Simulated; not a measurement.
C3H3F3 can be A, `C=CC(F)(F)F`, or B, `F/C=C/C(F)F`.

Computed with an electronic-structure code on PBE0-D4/def2-TZVP structures; ΔE is electronic, products minus reactants. CBS: MP2 limit from def2 TZ/QZ plus the TZ coupled-cluster correction, frozen cores. DFT in def2-TZVPP. B3LYP here is the variant with VWN-RPA as its local correlation; programs differ in this. One conformer a species, not always the lowest.

A:

```xyz
9

C    -0.228    0.669   -1.218
C    -0.470    0.352    0.041
C     0.363   -0.612    0.817
F     0.889   -0.027    1.904
F    -0.377   -1.643    1.254
F     1.375   -1.119    0.108
H     0.603    0.234   -1.761
H    -0.858    1.374   -1.745
H    -1.297    0.773    0.601
```

B:

```xyz
9

F    -2.119    0.836    1.168
C    -1.053    0.743    0.378
C    -0.286   -0.330    0.373
C     0.905   -0.447   -0.507
F     2.017   -0.677    0.243
F     1.118    0.694   -1.209
H    -0.903    1.623   -0.235
H    -0.507   -1.174    1.016
H     0.828   -1.270   -1.227
```

Question: Which is lower in electronic energy at CCSD(T)/CBS, and by how much? (Estimate.)

Answer: The calculation gave: A, by 13.3 kcal/mol.

Question: Give E(B) − E(A) in kcal/mol with CCSD(T)/def2-TZVPP, LDA (SPW92), CCSD(T)/def2-SVP, B3LYP, BLYP-D4, r2SCAN-D4, PBE-D4. (Estimate.)

Answer: Computed: CCSD(T)/def2-TZVPP 13.6, LDA (SPW92) 12.4, CCSD(T)/def2-SVP 16.1, B3LYP 11.1, BLYP-D4 10.4, r2SCAN-D4 13.2, PBE-D4 11.0. None reverses the order clearly.

Question: Does the order hold for the free energy at 298.15 K (harmonic terms from PBE0-D4)? (Estimate.)

Answer: the program gave: Yes: G(B) − G(A) = +13.5 kcal/mol, for one conformer each.

Largest T1 diagnostic: 0.012.

From BLYP to BHLYP (50 % exact exchange), in def2-TZVPP and without D4, E(B) − E(A) moves by +2.7 kcal/mol. Leaving LDA and LC-ωPBE aside and taking each functional with its dispersion term where it has one, the values, not all of them listed here, spread over 3.3 kcal/mol, from BLYP-D4 to r2SCAN0-D4. LDA lies +1.5 kcal/mol from PBE without D4.

Wall-clock times of runs on species here (9 atoms): BLYP-D4/def2-TZVPP single point (2 runs), 1.3 to 1.6 s each; LC-wPBE/def2-TZVPP single point (2 runs), 1.6 to 2 s each; r2SCAN-D4/def2-TZVPP single point (2 runs), 2.8 to 3.7 s each; r2SCAN0-D4/def2-TZVPP single point (2 runs), 2.8 to 3.7 s each; PBE0-D4/def2-TZVP relaxation (2 runs), 17 to 55 s each; CCSD(T)/def2-TZVPP single point (2 runs), 2 to 2.4 min each. They ran on 4 threads of Arm Neoverse V1 or Arm Neoverse V2. The hosts were shared, so the times are rough. The program was a development build.
